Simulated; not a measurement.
# Strength of the C–O bond: C2H5FO → CH2FO + CH3

Species: C2H5FO (methoxymethyl fluoride) `COCF`, singlet; CH2FO `[O]CF`, doublet; CH3 (methyl radical) `[CH3]`, doublet. 

Shapes, held fixed at every level: PBE0-D4/def2-TZVP. Flexible molecules stand in one conformer, not always the lowest. Programs: an electronic-structure code. The zero-point and thermal change to 298 K, harmonic and unscaled (PBE0-D4/def2-TZVP), is -29.1 kJ/mol.

Estimate ΔH(298 K) of this reaction.

The highest level, CCSD(T)/CBS estimate, gives ΔH(298 K) = +348.9 kJ/mol; the levels span +193.1 to +398.4. The column of differences is taken from that level and isn't an error. Hartree–Fock misses the correlation of the pair that is broken and comes out low. No measured value is set beside it here. Open shells run unrestricted unless RO is named. The CBS estimate extrapolates MP2 from def2-TZVPP and def2-QZVPP and adds CCSD(T) − MP2 in the triple-zeta set, cores frozen.

```json
{"level": "HF/def2-TZVPP", "kind": "Hartree–Fock", "ΔH(298 K) (kJ/mol)": "+193.1", "less CCSD(T)/CBS estimate": "-155.8"}
{"level": "SPW92/def2-TZVPP", "kind": "LDA", "ΔH(298 K) (kJ/mol)": "+398.4", "less CCSD(T)/CBS estimate": "+49.5"}
{"level": "PBE-D4/def2-TZVPP", "kind": "GGA", "ΔH(298 K) (kJ/mol)": "+322.8", "less CCSD(T)/CBS estimate": "-26.1"}
{"level": "PBE0-D4/def2-TZVPP", "kind": "global hybrid", "ΔH(298 K) (kJ/mol)": "+323.3", "less CCSD(T)/CBS estimate": "-25.6"}
{"level": "MP2/def2-TZVPP", "kind": "perturbation theory", "ΔH(298 K) (kJ/mol)": "+374.7", "less CCSD(T)/CBS estimate": "+25.8"}
{"level": "CCSD(T)/def2-TZVPP", "kind": "coupled cluster or CI", "ΔH(298 K) (kJ/mol)": "+337.2", "less CCSD(T)/CBS estimate": "-11.7"}
{"level": "CCSD(T)/CBS estimate", "kind": "coupled cluster or CI", "ΔH(298 K) (kJ/mol)": "+348.9", "less CCSD(T)/CBS estimate": "0.0"}
```

Time and hardware: 15 of the runs behind this (inputs of 4 to 9 atoms) took 0.25 to 52 s of wall time each (median 1.5 s), on 2 to 4 threads of AMD EPYC 7R13 or Arm Neoverse V1 (where recorded), plus one NVIDIA H100 GPU for one of the runs. Of these: PBE-D4/def2-TZVPP single point (3 runs), 0.45 to 2.6 s each on 2 to 4 threads; PBE0-D4/def2-TZVP vibrational analysis (3 runs), 3.1 to 52 s each on 2 to 4 threads. Each time covers all that its run computed. Some hosts and some GPUs were shared, and the program was a development build.
